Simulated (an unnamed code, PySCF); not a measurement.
Species: sum formula H₄BSiO₂ (charge 0, doublet). It need not be the lowest isomer of its formula. 
Coordinates optimised at B3LYP-D3(BJ)/def2-TZVP (unnamed code):
SMILES: [B](O[SiH3])O
```xyz
8

O      2.3553    -0.2182    -0.3687
B      1.1995     0.3457     0.0498
O      0.0135    -0.2523    -0.1327
Si    -1.5710     0.0863     0.2151
H      3.1323     0.3141    -0.1761
H     -1.6796     1.3899     0.9048
H     -2.3192     0.1176    -1.0577
H     -2.0876    -0.9939     1.0796
```
Charge 0, spin multiplicity 2.


Property: enthalpy of formation at 298 K (from the atomisation energy, B3LYP-D3(BJ)/def2-TZVP harmonic zero-point and thermal terms from PySCF, and the atoms' enthalpies of formation in the G2/97 table, which holds older values for B and Si; no spin-orbit terms, and no core term in the frozen-core levels), in kJ/mol. Valence correlation only, unless marked. Open shells are spin-unrestricted. No spin-orbit coupling. Non-relativistic unless marked X2C. The coupled-cluster limit lacks core correlation, which all-electron functionals hold. CBS(X,Y): correlation extrapolated as X^-3; Hartree-Fock from the larger set.

```json
[
 {"level": "HF/cc-pV(Q+d)Z", "program": "unnamed code", "enthalpy of formation at 298 K (kJ/mol)": "274.9"},
 {"level": "BLYP/def2-TZVPD", "program": "unnamed code", "enthalpy of formation at 298 K (kJ/mol)": "-441.2"},
 {"level": "revPBE-D3(BJ)/def2-TZVPD", "program": "unnamed code + dftd3", "enthalpy of formation at 298 K (kJ/mol)": "-413.9"},
 {"level": "revPBE-D4/def2-TZVPD", "program": "unnamed code + dftd4", "enthalpy of formation at 298 K (kJ/mol)": "-423.0"},
 {"level": "PBE0/STO-3G", "program": "unnamed code", "enthalpy of formation at 298 K (kJ/mol)": "-871.7"},
 {"level": "PBE0/6-31G*", "program": "unnamed code", "enthalpy of formation at 298 K (kJ/mol)": "-390.1"},
 {"level": "PBE0/def2-TZVPD", "program": "unnamed code", "enthalpy of formation at 298 K (kJ/mol)": "-435.0"}
]
```

Q: Estimate the value at CCSD(T)/CBS(cc-pV(T+d)Z,cc-pV(Q+d)Z) as computed with the unnamed code.

A: -473.3 kJ/mol, so PBE0/def2-TZVPD differs from it by 38.3 kJ/mol.
